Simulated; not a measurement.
C$_{2}$H$_{2}$ClNO, SMILES `ClC1=NCO1`, 7 atoms. The species carries charge 0 and has multiplicity 1. All runs use 2 threads of an Arm Neoverse V1 on a shared host. Correlated methods freeze the cores.

Q: Give the basis size and wall time and peak host memory of each of these runs. direct RPA on PBE orbitals/def2-TZVPP energy; RKS ωB97M-V/def2-QZVPP energy; RHF-CCSD(T)/def2-SVP energy; RKS PBE-D4/def2-TZVPP energy and forces; RKS revPBE-D4/def2-TZVPP energy; RKS PBE0-D4/def2-QZVPP energy; RKS ωB97M-V/def2-TZVPP energy and forces; RHF-MP2/def2-QZVPP energy; RHF-CCSD(T)/def2-TZVPP energy; RKS PBE0-D4/def2-SVP energy; RKS PBE0-D4/def2-TZVP frequencies; RKS PBE0-D4/def2-TZVP relaxation (5 steps). (Best estimate.)

A: the program gave: Other jobs shared the machine, so times are rough.

```json
{"level": "RKS PBE0-D4/def2-SVP", "job": "energy", "functions": "84", "wall time": "1.2 s", "peak host memory (GiB)": "0.15"}
{"level": "RKS revPBE-D4/def2-TZVPP", "job": "energy", "functions": "194", "wall time": "2.2 s", "peak host memory (GiB)": "0.21"}
{"level": "RKS PBE-D4/def2-TZVPP", "job": "energy and forces", "functions": "194", "wall time": "2.8 s", "peak host memory (GiB)": "0.21"}
{"level": "RHF-CCSD(T)/def2-SVP", "job": "energy", "functions": "84", "wall time": "3.6 s", "peak host memory (GiB)": "0.27"}
{"level": "direct RPA on PBE orbitals/def2-TZVPP", "job": "energy", "functions": "194", "wall time": "5 s", "peak host memory (GiB)": "0.38"}
{"level": "RKS PBE0-D4/def2-QZVPP", "job": "energy", "functions": "358", "wall time": "7.5 s", "peak host memory (GiB)": "0.94"}
{"level": "RKS ωB97M-V/def2-TZVPP", "job": "energy and forces", "functions": "194", "wall time": "12 s", "peak host memory (GiB)": "0.53"}
{"level": "RKS ωB97M-V/def2-QZVPP", "job": "energy", "functions": "358", "wall time": "19 s", "peak host memory (GiB)": "1.1"}
{"level": "RHF-MP2/def2-QZVPP", "job": "energy", "functions": "358", "wall time": "19 s", "peak host memory (GiB)": "1.6"}
{"level": "RKS PBE0-D4/def2-TZVP", "job": "relaxation (5 steps)", "functions": "173", "wall time": "24 s", "peak host memory (GiB)": "0.37"}
{"level": "RHF-CCSD(T)/def2-TZVPP", "job": "energy", "functions": "194", "wall time": "87 s", "peak host memory (GiB)": "2.3"}
{"level": "RKS PBE0-D4/def2-TZVP", "job": "frequencies", "functions": "173", "wall time": "110 s", "peak host memory (GiB)": "0.36"}
```
